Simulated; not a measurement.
Relaxation of C2F4 (intended: SMILES FC(F)=C(F)F; all coordinates scaled by 0.85). Method: PBE0-D3(BJ)/def2-TZVP, restricted.

Input:
```yaml
crystal:
  periodic: [false, false, false]
  atoms:
    - { symbol: F, position_ang: [-1.2291, -0.4102, 0.797] }
    - { symbol: C, position_ang: [-0.564, 0.0447, -0.0304] }
    - { symbol: F, position_ang: [-1.0572, 0.5913, -0.9202] }
    - { symbol: C, position_ang: [0.564, -0.0447, 0.0304] }
    - { symbol: F, position_ang: [1.2291, 0.4103, -0.797] }
    - { symbol: F, position_ang: [1.0572, -0.5913, 0.9202] }
basis:
  gaussian: { orbitals: def2-TZVP }
hamiltonian:
  xc: pbe0
  dispersion: d3bj
magnetization:
  spin_polarized: false
relax:
  f_tol: 0.004
  max_steps: 150
  escape_saddle: false
```

Output:

```
[...]
integrals: 0.09 GiB planned
984 factors; their error is unknown
mean field: 0.83 GiB planned
mean field evaluation 1: about -12923.5715 eV, gradient 4.6e1 eV
mean field evaluation 2: about -12925.0454 eV, gradient 3.4e1 eV
mean field evaluation 4: about -12926.6202 eV, gradient 1.4e0 eV
mean field evaluation 8: about -12926.6744 eV, gradient 4.0e-1 eV
mean field evaluation 16: about -12926.6746 eV, gradient 6.1e-5 eV
mean field -12926.67456503 eV, -475.0465282503 hartree, gradient 6.1e-5 eV, S^2 0.000000; 0 other end points of the search recorded, 0 dependent functions left out
the calculation of the forces begins
reference -12926.67458196 eV, -475.0465288722 hartree; 24, 24 occupied and 162, 162 virtual orbitals, 984 factors
relax step   1: F+E_penalty+E_count = -12926.74086260 eV  Δ(F+E_penalty+E_count) = +0.000e0 eV  max|allowed force component| = 1.091e1 eV/Å  Δτ_max = 0.0000 Å  (26 SCF iters, accepted)
these checks for a lower state are left out or cut short: starts, cluster_reference, orbital_swaps, neighbouring_geometries, increment
integrals: 0.08 GiB planned
984 factors; their error is unknown
mean field: 0.81 GiB planned
mean field -12932.10185792 eV, -475.2459775849 hartree, gradient 5.2e-6 eV, S^2 0.000000; 0 other end points of the search recorded, 0 dependent functions left out
the calculation of the forces begins
reference -12932.10187466 eV, -475.2459782002 hartree; 24, 24 occupied and 162, 162 virtual orbitals, 984 factors
relax step   2: F+E_penalty+E_count = -12932.17048259 eV  Δ(F+E_penalty+E_count) = -5.430e0 eV  max|allowed force component| = 2.714e0 eV/Å  Δτ_max = 0.1544 Å  (35 SCF iters, accepted)
these checks for a lower state are left out or cut short: starts, cluster_reference, orbital_swaps, neighbouring_geometries, increment
integrals: 0.08 GiB planned
984 factors; their error is unknown
mean field: 0.79 GiB planned
mean field -12932.63833615 eV, -475.2656927963 hartree, gradient 2.4e-5 eV, S^2 0.000000; 0 other end points of the search recorded, 0 dependent functions left out
the calculation of the forces begins
reference -12932.63835257 eV, -475.2656933999 hartree; 24, 24 occupied and 162, 162 virtual orbitals, 984 factors
relax step   3: F+E_penalty+E_count = -12932.70596243 eV  Δ(F+E_penalty+E_count) = -5.355e-1 eV  max|allowed force component| = 8.623e-1 eV/Å  Δτ_max = 0.0916 Å  (28 SCF iters, accepted)
these checks for a lower state are left out or cut short: starts, cluster_reference, orbital_swaps, neighbouring_geometries, increment
integrals: 0.08 GiB planned
984 factors; their error is unknown
mean field: 0.80 GiB planned
mean field evaluation 32: about -12932.5971 eV, gradient 1.4e0 eV
mean field -12932.65025494 eV, -475.2661308038 hartree, gradient 6.0e-6 eV, S^2 0.000000; 0 other end points of the search recorded, 0 dependent functions left out
the calculation of the forces begins
reference -12932.65027137 eV, -475.2661314077 hartree; 24, 24 occupied and 162, 162 virtual orbitals, 984 factors
relax step   4: F+E_penalty+E_count = -12932.71780974 eV  Δ(F+E_penalty+E_count) = -1.185e-2 eV  max|allowed force component| = 1.204e-1 eV/Å  Δτ_max = 0.0117 Å  (31 SCF iters, accepted)
these checks for a lower state are left out or cut short: starts, cluster_reference, orbital_swaps, neighbouring_geometries, increment
integrals: 0.08 GiB planned
984 factors; their error is unknown
mean field: 0.79 GiB planned
mean field -12932.65178464 eV, -475.2661870193 hartree, gradient 6.1e-6 eV, S^2 0.000000; 0 other end points of the search recorded, 0 dependent functions left out
the calculation of the forces begins
reference -12932.65180105 eV, -475.2661876225 hartree; 24, 24 occupied and 162, 162 virtual orbitals, 984 factors
relax step   5: F+E_penalty+E_count = -12932.71931727 eV  Δ(F+E_penalty+E_count) = -1.508e-3 eV  max|allowed force component| = 1.663e-2 eV/Å  Δτ_max = 0.0071 Å  (31 SCF iters, accepted)
these checks for a lower state are left out or cut short: starts, cluster_reference, orbital_swaps, neighbouring_geometries, increment
integrals: 0.08 GiB planned
984 factors; their error is unknown
mean field: 0.79 GiB planned
mean field -12932.65179246 eV, -475.2661873068 hartree, gradient 6.1e-6 eV, S^2 0.000000; 0 other end points of the search recorded, 0 dependent functions left out
the calculation of the forces begins
reference -12932.65180888 eV, -475.2661879101 hartree; 24, 24 occupied and 162, 162 virtual orbitals, 984 factors
relax step   6: F+E_penalty+E_count = -12932.71932340 eV  Δ(F+E_penalty+E_count) = -6.136e-6 eV  max|allowed force component| = 3.015e-4 eV/Å  Δτ_max = 0.0002 Å  (33 SCF iters, accepted)
integrals: 0.08 GiB planned
984 factors; their error is unknown
mean field: 0.79 GiB planned
mean field evaluation 64: about -12932.6019 eV, gradient 1.3e-1 eV
mean field -12932.65179246 eV, -475.2661873068 hartree, gradient 6.1e-6 eV, S^2 0.000000; 1 other end points of the search recorded, 0 dependent functions left out
the calculation of the forces begins
reference -12932.65180888 eV, -475.2661879101 hartree; 24, 24 occupied and 162, 162 virtual orbitals, 984 factors
Total energy: -12932.71933982 eV, -475.2686696263 hartree
Atom 0 at    -1.468692    -0.440515     0.867845 Å, force     0.000272     0.000114    -0.000138 eV/Å
Atom 1 at    -0.656971     0.052050    -0.035407 Å, force     0.000301    -0.000031     0.000015 eV/Å
Atom 2 at    -1.280138     0.658257    -1.015995 Å, force     0.000234    -0.000147     0.000169 eV/Å
Atom 3 at     0.656972    -0.052015     0.035408 Å, force    -0.000301     0.000017    -0.000026 eV/Å
Atom 4 at     1.468691     0.440526    -0.867858 Å, force    -0.000269    -0.000046     0.000180 eV/Å
Atom 5 at     1.280139    -0.658204     1.016007 Å, force    -0.000237     0.000093    -0.000199 eV/Å
Dipole moment:     0.000000     0.000000     0.000000 e Å
```

Vibrations at the relaxed geometry, end of the output:

```
mean field -12932.65155823 eV, -475.2661786989 hartree, gradient 1.5e-6 eV, S^2 0.000000; 0 other end points of the search recorded, 0 dependent functions left out
the calculation of the forces begins
reference -12932.65157466 eV, -475.2661793025 hartree; 24, 24 occupied and 162, 162 virtual orbitals, 984 factors
Total energy: -12932.71933982 eV, -475.2686696263 hartree
Atom 0 at    -1.468692    -0.440515     0.867845 Å, force     0.000271     0.000111    -0.000140 eV/Å
Atom 1 at    -0.656972     0.052050    -0.035407 Å, force     0.000303    -0.000024     0.000016 eV/Å
Atom 2 at    -1.280137     0.658257    -1.015995 Å, force     0.000234    -0.000151     0.000167 eV/Å
Atom 3 at     0.656972    -0.052015     0.035408 Å, force    -0.000303     0.000024    -0.000016 eV/Å
Atom 4 at     1.468691     0.440526    -0.867858 Å, force    -0.000268    -0.000049     0.000176 eV/Å
Atom 5 at     1.280139    -0.658204     1.016007 Å, force    -0.000237     0.000089    -0.000203 eV/Å
Dipole moment:     0.000000    -0.000000    -0.000000 e Å
Vibrations: 203.38 210.86 403.35 428.71 560.73 562.65 570.12 813.87 1216.59 1372.19 1374.03 1942.32 cm⁻¹, zero-point energy 0.598769 eV
```

Outcome: the intended bonds are there; minimum. Bonds are judged by distance (1.2 times the sum of covalent radii, 1.32 for bridging hydrogen, 1.5 where pieces are held stiffly; atoms across a flat four-ring of two O, N, S or halogen bridges, and doubly bridged s-block atoms, are not joined).
